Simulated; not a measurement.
A nudged elastic band was laid between two geometries of C₂H₄NO (8 atoms, charge -1, multiplicity 1).

These are results of an electronic-structure code, RKS B3LYP-D4/def2-SVP, not measurements.

```yaml
movable_images: 5
climbing_image: yes
spring: 5.0 eV/Å²
optimiser: quadratic models (default)
start_path: through a guess of the saddle point
force_threshold: 0.05 eV/Å
iteration_limit: 60
end_points: relaxed
```

Image 0:

```xyz
8
Properties=species:S:1:pos:R:3
C -0.188 0.886 0.550
O 1.021 0.189 0.391
C 1.022 -1.007 -0.417
N -0.175 -1.236 -0.879
H -0.985 0.266 1.013
H 0.007 1.766 1.196
H -0.617 1.230 -0.414
H -0.086 -2.093 -1.440
```

Image 6:

```xyz
8
Properties=species:S:1:pos:R:3
C -0.220 0.950 0.414
O 0.825 0.589 -0.452
C 0.915 -0.787 -0.882
N -0.052 -1.484 -0.354
H -1.224 0.748 -0.016
H -0.200 0.389 1.371
H -0.127 2.034 0.626
H 0.083 -2.440 -0.707
```

Task: Which bonds break or form, and what moves?

Result: No bond is made or broken.  The two ends are copies of one structure, up to a mirror image or an exchange of like atoms.

Task: Give the energies along the band, and the barrier.

Result: The run converged. The highest image is number 3 of 0 to 6, 0.060 eV above the ends, which have the same energy within 2 meV. A vibrational analysis at the climbing image gives one clearly imaginary mode, 129i cm⁻¹: a first-order saddle point. Limits of this set-up: an anion without diffuse functions, the dipole of an ion depends on the origin.

| image | path coordinate (Å) | energy (eV) |
| --- | --- | --- |
| 0 | 0.00 | 0.000 |
| 1 | 0.51 | 0.019 |
| 2 | 1.01 | 0.049 |
| 3 | 1.52 | 0.060 |
| 4 | 2.02 | 0.049 |
| 5 | 2.52 | 0.019 |
| 6 | 3.03 | 0.000 |

Task: What is the geometry of the highest image?

Result: 
```xyz
8
Properties=species:S:1:pos:R:3
C -0.210 0.979 0.422
O 1.014 0.384 0.066
C 1.040 -0.965 -0.491
N -0.157 -1.460 -0.585
H -1.047 0.288 0.214
H -0.228 1.247 1.503
H -0.377 1.925 -0.142
H -0.034 -2.397 -0.987
```

Task: What are the harmonic wavenumbers there?

Result: 129i, 273, 386, 677, 739, 832, 980, 1147, 1152, 1225, 1383, 1459, 1472, 1542, 2895, 2922, 3041, 3392 cm⁻¹.

Run time: 89 s on 1 thread of Intel(R) Xeon(R) Platinum 8488C (Sapphire Rapids), with other jobs on the host, peak memory 0.18 GiB.
